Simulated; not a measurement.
C4H8O can be A, `C/C=C/CO`, or B, `C=COCC`.

Isolated molecules relaxed with PBE0-D4/def2-TZVP; ΔE leaves out vibrations. CCSD(T)/CBS is the MP2 limit (def2-TZVPP, def2-QZVPP) plus CCSD(T) − MP2 in def2-TZVPP, frozen cores. DFT in def2-TZVPP. B3LYP here is the variant with VWN-RPA as its local correlation; programs differ in this. Each species was taken in one conformer, which may not be the lowest.

(1) Which isomer does CCSD(T)/CBS put lower? Give the gap. (Estimate.)

(2) Give E(B) − E(A) in kcal/mol with B3LYP, CCSD/def2-TZVPP, B2PLYP, PBE0-D4, ωB97M-V, HF/def2-TZVPP, LDA (SPW92). (Estimate.)

(3) Does the order hold for the free energy at 298.15 K (harmonic terms from PBE0-D4)? (An estimate is asked.)

Largest T1 diagnostic: 0.012.

Answers

(1) The calculation gave: A, by 4.7 kcal/mol.

(2) The program gave: B3LYP 3.3, CCSD/def2-TZVPP 4.5, B2PLYP 3.6, PBE0-D4 3.9, ωB97M-V 3.6, HF/def2-TZVPP 3.9, LDA (SPW92) 1.9. None reverses the order clearly.

(3) Computed: Yes: G(B) − G(A) = +5.2 kcal/mol, for one conformer each.

Leaving LDA and LC-ωPBE aside and taking each functional with its dispersion term where it has one, the values, not all of them listed here, spread over 1.8 kcal/mol, from BLYP-D4 to PBE-QIDH. LDA lies −1.5 kcal/mol from PBE without D4. From BLYP to BHLYP (50 % exact exchange), in def2-TZVPP and without D4, E(B) − E(A) moves by +0.8 kcal/mol.

Wall times of runs on species here (13 atoms): BLYP-D4/def2-TZVPP single point (2 runs), 1.9 to 2.2 s each; B97M-V/def2-TZVPP single point (2 runs), 7 to 9.5 s each; PBE0-D4/def2-TZVP relaxation (2 runs), 18 to 19 s each; PBE0-D4/def2-TZVP vibrational analysis (2 runs), 2.7 min each. They ran on 4 threads of Arm Neoverse V1 or Intel Xeon Platinum 8259CL. The hosts were shared, and the program was a development build.
